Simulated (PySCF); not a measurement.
# BClO (boron chloride oxide): levels of theory compared

Wanted: a comparison of 6 runs (B2PLYP/STO-3G, PBE/STO-3G, UPBE0/STO-3G, wB97X-V/STO-3G, CCSDTQ/STO-3G, NEVPT2(2,2)/STO-3G) of BClO (boron chloride oxide). Input form: a Python script.

Program for the calculation: PySCF 2.14.0.

3 further runs of the same task are left out: 3 set aside as unsound or not needed.

### Step 1. The molecule

BClO has 3 atoms, charge 0, and is taken as a singlet. SMILES: `O=BCl`. One bond was lengthened or shortened from a relaxed shape.

Bond lengths: O1–B2 1.193 Å, B2–Cl3 1.966 Å. Angles: O1–B2–Cl3 179.9°.

### Step 2. A single-point energy at B2PLYP/STO-3G (run 1)

The input, job.py:

```python
from pyscf import gto, dft, mp

molecule = gto.Mole()
molecule.atom = [
    ('O', (1.268705, 0.754087, 0.780177)),
    ('B', (0.362225, 0.214507, 0.222657)),
    ('Cl', (-1.132640, -0.672810, -0.696460)),
]
molecule.verbose = 3
molecule.basis = 'sto-3g'
molecule.max_memory = 1860
molecule.spin = 0
molecule.build()

ks = dft.RKS(molecule)
ks.xc = '0.53*HF + 0.47*B88, 0.73*LYP'
ks.conv_tol = 1e-10
ks.grids.level = 5
ks.kernel()
if not ks.converged:
    ks = ks.newton().run(ks.mo_coeff, ks.mo_occ)

pt = mp.MP2(ks, frozen=7).run()
etot = ks.e_tot + 0.27 * pt.e_corr
print('PT2 part  %.8f' % (0.27 * pt.e_corr))
print('Final energy', etot)
```

The run is started by

```bash
OMP_NUM_THREADS=1 python job.py
```

Output:

```text
converged SCF energy = -553.627928752215
E(RMP2) = -553.814083265555  E_corr = -0.186154513340936
E(SCS-RMP2) = -553.812253717307  E_corr = -0.184324965092951
PT2 part  -0.05026172
Final energy -553.6781904708166
```

It took 2.3 s on 1 thread of Arm Neoverse V1, shared host; peak memory 0.19 GiB.

### Step 3. A single-point energy at PBE/STO-3G (run 2)

The input, mol.xyz:

```xyz
3
BClO
O      1.268705     0.754087     0.780177
B      0.362225     0.214507     0.222657
Cl    -1.132640    -0.672810    -0.696460
```

The input, run.py:

```python
from pyscf import gto, dft

system = gto.M(
    atom='mol.xyz',
    verbose=3,
    basis='sto-3g',
    max_memory=1860,
)

myscf = dft.RKS(system, xc='pbe')
myscf.grids.level = 5
myscf.conv_tol = 1e-10
myscf.kernel()
if not myscf.converged:
    myscf = myscf.newton().run(myscf.mo_coeff, myscf.mo_occ)

energy = myscf.e_tot
print('Final energy', energy)
```

The run is started by

```bash
OMP_NUM_THREADS=1 python run.py
```

Output:

```text
converged SCF energy = -553.651185826565
Final energy -553.6511858265651
```

Run time: 2.4 s. Hardware: 1 thread of Arm Neoverse V1, shared host; peak memory 0.19 GiB.

Runs 3 to 4 aren't shown in full; the table further down has their settings and results.

### Step 4. A single-point energy at CCSDTQ/STO-3G (run 5)

The input, calc.py:

```python
from pyscf import gto, cc

system = gto.Mole()
system.atom = '''
O    1.268705   0.754087   0.780177
B    0.362225   0.214507   0.222657
Cl  -1.132640  -0.672810  -0.696460
'''
system.verbose = 4
system.spin = 0
system.basis = 'sto-3g'
system.max_memory = 1860
system.charge = 0
system.build()

mf = system.RHF()
mf.conv_tol = 1e-10
mf.kernel()
if not mf.converged:
    mf = mf.newton().run(mf.mo_coeff, mf.mo_occ)

mycc = cc.CCSDTQ(mf, frozen=7)
mycc.kernel()
etot = mycc.e_tot
print(f'total energy: {etot:.8f} hartree')
```

The run is started by

```bash
OMP_NUM_THREADS=1 python calc.py
```

Output:

```text
PySCF version 2.14.0

[INPUT] num. atoms = 3
[INPUT] num. electrons = 30
[INPUT] charge = 0
[INPUT] spin (= nelec alpha-beta = 2S) = 0
[INPUT] symmetry False subgroup None
[INPUT] Mole.unit = angstrom
[INPUT] Symbol           X                Y                Z      unit          X                Y                Z       unit  Magmom
[INPUT]  1 O      1.268705000000   0.754087000000   0.780177000000 AA    2.397504982866   1.425017904095   1.474320858685 Bohr   0.0
[INPUT]  2 B      0.362225000000   0.214507000000   0.222657000000 AA    0.684506045471   0.405359481802   0.420760749717 Bohr   0.0
[INPUT]  3 Cl    -1.132640000000  -0.672810000000  -0.696460000000 AA   -2.140379397727  -1.271426633869  -1.316118656715 Bohr   0.0

[... 44 lines left out ...]
converged SCF energy = -552.842376771419
[... 22 lines left out ...]
Init t2, MP2 energy = -552.977040529908  E_corr(MP2) -0.134663758488
[... 17 lines left out ...]
RCCSDTQ converged
[... 3 lines left out ...]
total energy: -552.99316471 hartree
```

Wall time 11 s (1 thread of Arm Neoverse V1, shared host); peak memory 0.13 GiB.

### Step 5. A single-point energy at NEVPT2(2,2)/STO-3G (run 6)

The input, input.py:

```python
import numpy
from pyscf import gto, scf, mp, mcscf, mrpt

mol = gto.M(
    atom='''
O      2.397505     1.425018     1.474321
B      0.684506     0.405359     0.420761
Cl    -2.140379    -1.271427    -1.316119
''',
    basis='sto-3g',
    unit='bohr',
    verbose=3,
    max_memory=1860,
)

mf = mol.RHF()
mf.conv_tol = 1e-10
mf.kernel()
if not mf.converged:
    mf = mf.newton().run(mf.mo_coeff, mf.mo_occ)

pt = mp.MP2(scf.addons.convert_to_uhf(mf)).run()
noons, natorbs = mcscf.addons.make_natural_orbitals(pt)
print('natural occupations', numpy.round(noons[:40], 4))
cas = mcscf.CASSCF(mf, 2, 2)
cas.fix_spin_(ss=0.0)
cas.natorb = True
cas.kernel(natorbs)
e_pt2 = mrpt.NEVPT(cas).kernel()
e_final = cas.e_tot + e_pt2
print('Final energy', e_final)
```

The run is started by

```bash
OMP_NUM_THREADS=1 python input.py
```

Output:

```text
converged SCF energy = -552.842376774203
E(UMP2) = -552.977682894138  E_corr = -0.135306119935311
E(SCS-UMP2) = -552.976626085387  E_corr = -0.13424931118364
natural occupations [2.     2.     2.     2.     2.     2.     2.     1.9993 1.998  1.998
 1.9977 1.9803 1.9788 1.9496 1.9496 0.0531 0.0531 0.0294 0.0131]
CASSCF energy = -552.868591331419
CASCI E = -552.868591331419  E(CI) = -1.58538766676054  S^2 = 0.0000000
Sr    (-1)',   E = -0.00000000000095
Si    (+1)',   E = -0.00000000000394
Sijrs (0)  ,   E = -0.05538642594895
Sijr  (+1) ,   E = -0.00200855969791
Srsi  (-1) ,   E = -0.00000841851079
Srs   (-2) ,   E = -0.00030307573523
Sij   (+2) ,   E = -0.00104179711048
Sir   (0)' ,   E = -0.04819093012255
Nevpt2 Energy = -0.106939207130806
Final energy -552.9755305385496
```

Wall time 0.85 s (1 thread of Arm Neoverse V1, shared host); peak memory 0.12 GiB.

### Step 6. All runs side by side

| run | level | frozen core orbitals | follow instability | energy (Eh) | dipole moment (D) of the reference | HOMO energy (eV) | LUMO energy (eV) | wall time |
| --- | --- | --- | --- | --- | --- | --- | --- | --- |
| 1 | B2PLYP/STO-3G | 7 | – | -553.678190 | 0.30 | -8.98 | 3.17 | 2.3 s |
| 2 | PBE/STO-3G | – | – | -553.651186 | 0.38 | -6.08 | 0.23 | 2.4 s |
| 3 | UPBE0/STO-3G | – | yes | -553.727435 | 0.37 | -7.67 | 1.38 | 9.6 s |
| 4 | wB97X-V/STO-3G | – | – | -553.892911 | 0.49 | -10.08 | 3.93 | 11 s |
| 5 | CCSDTQ/STO-3G | 7 | – | -552.993165 | 0.22 | -11.30 | 6.22 | 11 s |
| 6 | NEVPT2(2,2)/STO-3G | – | – | -552.975531 | 0.22 | -11.30 | 6.22 | 0.85 s |

### Step 7. What came out

| quantity | value |
| --- | --- |
| run 6: total energy | -552.97553 Eh |
| run 6: dipole moment (Hartree–Fock density) | 0.22 D |
| run 6: HOMO energy (Hartree–Fock orbitals) | -11.30 eV |
| run 6: LUMO energy (Hartree–Fock orbitals) | 6.22 eV |
| run 6: HOMO–LUMO gap (Hartree–Fock orbitals) | 17.52 eV |

In words: Over runs 1, 2, 3, 4 the dipole moment (its size) runs from 0.30 D (B2PLYP/STO-3G) to 0.49 D (wB97X-V/STO-3G). A double hybrid's value is that of its SCF part. Over runs 1, 2, 3, 4 the HOMO–LUMO gap runs from 6.31 eV (PBE/STO-3G) to 14.01 eV (wB97X-V/STO-3G). Totals of different functionals can't be ranked against each other. In runs 1, 2, 3, 4, 5, 6 the basis is minimal, so the values are rough. All runs together took 37 s, the longest 11 s.
